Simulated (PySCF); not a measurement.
cyanoketene, C₃HNO, SMILES N#CC=C=O, point group Cs.

Level: PBE0/pcSseg-1 in PySCF (density fitting, grid level 2); geometry and Hessian at that level, cubic constants and property derivatives from steps of ±0.6 along each species' dimensionless normal coordinates, second-order vibrational perturbation theory. The parent has the commonest isotopes.

Equilibrium geometry (Å):

```tsv
atom	x	y	z
N1	2.2231	-0.8302	0.2242
C2	1.2039	-0.2946	0.3297
C3	-0.0254	0.3815	0.4741
C4	-1.1556	-0.0943	-0.0235
O5	-2.1521	-0.4833	-0.4447
H6	-0.0815	1.3289	1.0071
```

Problem. Give the equilibrium and ground-state rotational constants (MHz) of parent; ²H at 6; ¹³C at 2; ¹⁷O at 5, ²H at 6; ¹³C at 4; ¹⁷O at 5; ¹³C at 2, ²H at 6.

Solution. 
| species | Ae | Be | Ce | A0 | B0 | C0 | Δ0 (u Å²) | harmonic ZPE (cm⁻¹) |
| --- | --- | --- | --- | --- | --- | --- | --- | --- |
| parent | 31201 | 2779.3 | 2552 | 31629 | 2771.3 | 2543.8 | 0.332 | 7090 |
| ²H at 6 | 25841 | 2779.3 | 2509.4 | 26062 | 2773.5 | 2502.6 | 0.336 | 6445 |
| ¹³C at 2 | 31189 | 2755.2 | 2531.5 | 31619 | 2747.2 | 2523.4 | 0.332 | 7045 |
| ¹⁷O at 5, ²H at 6 | 25583 | 2711.5 | 2451.6 | 25804 | 2705.7 | 2444.9 | 0.338 | 6426 |
| ¹³C at 4 | 31178 | 2760.3 | 2535.8 | 31609 | 2752.4 | 2527.8 | 0.332 | 7041 |
| ¹⁷O at 5 | 30869 | 2711.5 | 2492.6 | 31296 | 2703.6 | 2484.6 | 0.334 | 7072 |
| ¹³C at 2, ²H at 6 | 25837 | 2755.1 | 2489.7 | 26060 | 2749.3 | 2482.9 | 0.336 | 6399 |

Δ0 = Ic − Ia − Ib from the ground-state constants.

Problem. How is the parent's vibrational correction B0 − Be made up?

Solution. 
```tsv
axis	harmonic	Coriolis	cubic	total (MHz)
a	369	-63.7	123	429
b	3.45	-0.535	-10.9	-7.98
c	1.5	-1.3	-8.37	-8.17
```

Problem. And its quartic centrifugal distortion constants from the harmonic force field?

Solution. Asymmetric top, A reduction, Ir representation: ΔJ = 1.41 kHz, ΔJK = -118 kHz, ΔK = 3180 kHz, δJ = 0.325 kHz, δK = 5.87 kHz.

A mode lies under 250 cm⁻¹, where this perturbation treatment is rough.

Time and hardware: the PySCF run behind this (6 atoms in its input) took 7.5 min of wall time on one thread of AMD EPYC 9R45, with a peak memory of 0.45 GiB. The host was shared with other jobs, which can slow a run.
